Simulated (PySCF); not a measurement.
Gas-phase reaction: 2 CH3CN + 2 C4H6 (cyclic) → N2H2 + 4 C3H4 (cyclic)

Energies from PySCF, thermal terms from the rigid-rotor harmonic-oscillator model, ideal gas at 1 bar. The comparison is the NASA 1993 polynomial table, which mixes measured and estimated data. † marks an energy on the PBE0/def2-TZVP geometry and frequencies; other levels use their own. MP2 and CCSD(T) freeze the core. 6-31G* has spherical d functions here. All species are closed-shell singlets. B3LYP is the form with VWN-RPA correlation. MP2 isn't extrapolated to the basis-set limit; its ΔH°(298 K) is 886.4 kJ in def2-SVP and 891.5 kJ in def2-TZVPP. CCSD(T) isn't extrapolated to the basis-set limit; its ΔH°(298 K) is 865.9 kJ in def2-SVP and 872.2 kJ in def2-TZVPP. The harmonic model lacks anharmonicity and excited electronic states, which grow with temperature; levels with a mode under 35 cm⁻¹ are left out. The table's entry may be an old estimate for CH3CN, C4H6 (cyclic), N2H2, C3H4 (cyclic) (not checked at source).

```json
[
 {"level": "table", "ΔH°(298 K), kJ": "878.0", "minus table": "-", "ΔG°(2500 K), kJ": "410.7"},
 {"level": "B3LYP/6-31G*", "ΔH°(298 K), kJ": "873.9", "minus table": "-4.1", "ΔG°(2500 K), kJ": "422.4"},
 {"level": "B3LYP/def2-TZVP†", "ΔH°(298 K), kJ": "841.4", "minus table": "-36.6", "ΔG°(2500 K), kJ": "397.2"},
 {"level": "BLYP/def2-TZVP†", "ΔH°(298 K), kJ": "820.1", "minus table": "-57.9", "ΔG°(2500 K), kJ": "375.8"},
 {"level": "CCSD(T)/def2-TZVPP†", "ΔH°(298 K), kJ": "872.2", "minus table": "-5.8", "ΔG°(2500 K), kJ": "427.9"},
 {"level": "M06-2X/def2-TZVP†", "ΔH°(298 K), kJ": "809.1", "minus table": "-68.9", "ΔG°(2500 K), kJ": "364.8"},
 {"level": "MP2/def2-TZVPP†", "ΔH°(298 K), kJ": "891.5", "minus table": "13.5", "ΔG°(2500 K), kJ": "447.3"},
 {"level": "PBE/def2-SVP", "ΔH°(298 K), kJ": "814.8", "minus table": "-63.2", "ΔG°(2500 K), kJ": "373.1"},
 {"level": "PBE0/def2-QZVP†", "ΔH°(298 K), kJ": "833.0", "minus table": "-45.0", "ΔG°(2500 K), kJ": "388.7"},
 {"level": "PBE0/def2-TZVP", "ΔH°(298 K), kJ": "837.6", "minus table": "-40.4", "ΔG°(2500 K), kJ": "393.3"},
 {"level": "r2SCAN/def2-TZVP†", "ΔH°(298 K), kJ": "846.4", "minus table": "-31.6", "ΔG°(2500 K), kJ": "402.1"},
 {"level": "ωB97M-V/def2-TZVP†", "ΔH°(298 K), kJ": "850.8", "minus table": "-27.2", "ΔG°(2500 K), kJ": "406.5"}
]
```
